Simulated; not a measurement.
The same path of H2S + H4OSi (9 atoms, charge 0, multiplicity 1) was run twice with different band settings. Lost on the way: Si1–H2, H6–S7. Made: Si1–S7, H2–H6.

Computed with RKS PBE-D4/def2-SVP.

Relaxed end points:

```xyz
9
Properties=species:S:1:pos:R:3
Si -0.047 0.277 0.880
H 0.894 -0.765 0.322
H 0.115 1.540 0.071
H -1.458 -0.216 0.829
O 0.252 0.553 2.518
H -0.551 -1.721 -2.173
S -0.821 -0.409 -2.420
H 1.136 0.908 2.716
H 0.480 -0.166 -2.744
```

```xyz
9
Properties=species:S:1:pos:R:3
Si -0.797 0.858 0.383
H 2.054 -1.915 -0.200
H -0.043 2.095 -0.026
H -2.124 1.188 0.983
O 0.004 -0.022 1.563
H 1.338 -1.750 -0.434
S -1.166 -0.265 -1.441
H 0.825 -0.454 1.263
H -0.092 0.265 -2.091
```

Common settings: movable images 9; climbing image yes; optimiser quadratic models (default); start path through a guess of the saddle point; force threshold 0.03 eV/Å; iteration limit 60; end points relaxed.

| run | spring |
| --- | --- |
| 1 | 5.0 eV/Å² |
| 2 | 0.1 eV/Å² |

What does each run give, and how far can it be trusted?

Run 1: converged after 16 iterations, highest image 1.521 eV above the first end. A vibrational analysis at the climbing image gives one clearly imaginary mode, 931i cm⁻¹: a first-order saddle point.
Run 2: converged after 17 iterations, highest image 1.521 eV above the first end. Another band between the same ends (9 images) ends at a top of the same energy, where a vibrational analysis finds 1 clearly imaginary mode.
The orbitals stay closed-shell, which can raise the energy where a bond breaks towards radicals; this wasn't checked here.

Wall time of the runs: PBE-D4/def2-SVP relaxation (2 runs, 9 atoms), 18 to 23 s each; PBE-D4/def2-SVP vibrational analysis, 34 s; PBE-D4/def2-SVP path search (2 runs, 9 atoms), 2.4 to 2.6 min each. They ran on 2 threads of Arm Neoverse V2. Launch command: `dft run input.yaml --threads 2 --pin off --max-ram 3072MiB --backend cpu --events-out ev --progress --plain --runs-dir out`. This isn't a like-for-like benchmark. The hosts were shared, so the times are rough. The program was a development build.
